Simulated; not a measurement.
**hcp Hf**

Method: PBE (plane waves, PAW).

Settings: plane-wave cutoff 500 eV, 18×12×1 k mesh (along the axes of the cell as run), Fermi–Dirac smearing 0.1 eV, scalar-relativistic PAW data made under PBE.

Cell: relaxed at this level.

```
Property                               Result
----------------------------------  ---------
surface energy of the (10-10) face  2.18 J/m²
work function of the (10-10) face     3.39 eV
```

The slab of 10 atoms is relaxed and unreconstructed.

Spin–orbit coupling is not included.

Static lattice: no zero-point or thermal effects.

Computing time: very roughly 70 core-minutes.
